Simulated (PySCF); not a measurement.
## Spin-orbit coupling and the first ionisation energy along the noble gases

Two-component X2C-1e calculated with PySCF 2.14: MP2 on generalised Hartree-Fock spinors (GMP2), with spin-orbit coupling off and on (screened by Boettger's factors); no Breit or QED terms. Values in eV; the references (NIST) lie between the lowest levels. Elements whose determinants are no pure J levels are left out.

```json
{"element": "Ne (x2c-QZVPPall-2c, 1s2 frozen)", "configurations": "[Ne] → [He] 2s2 2p5", "spin-free": "21.668", "with spin-orbit": "21.632", "shift": "-0.036", "reference": "21.565"}
{"element": "Ar (x2c-QZVPPall-2c, [Ne] frozen)", "configurations": "[Ar] → [Ne] 3s2 3p5", "spin-free": "15.796", "with spin-orbit": "15.734", "shift": "-0.063", "reference": "15.760"}
{"element": "Kr (x2c-QZVPPall-2c, [Ne] frozen)", "configurations": "[Kr] → [Ar] 3d10 4s2 4p5", "spin-free": "14.178", "with spin-orbit": "13.953", "shift": "-0.225", "reference": "14.000"}
{"element": "Xe (x2c-QZVPPall-2c, [Ar] 3d10 frozen)", "configurations": "[Xe] → [Kr] 4d10 5s2 5p5", "spin-free": "12.506", "with spin-orbit": "12.090", "shift": "-0.417", "reference": "12.130"}
{"element": "Rn (x2c-TZVPall-2c with one added diffuse shell each of s, p, d, f type, [Kr] 4d10 4f14 frozen)", "configurations": "[Rn] → [Xe] 4f14 5d10 6s2 6p5", "spin-free": "11.653", "with spin-orbit": "10.611", "shift": "-1.042", "reference": "10.748"}
```

The largest shift is at Rn, -1.042 eV, where spin-orbit coupling lowers the species with fewer electrons by more than the one with more (starting occupations closed and 6p1/2^2 6p3/2^3).

What remains against the references is mostly the basis and correlation beyond MP2.
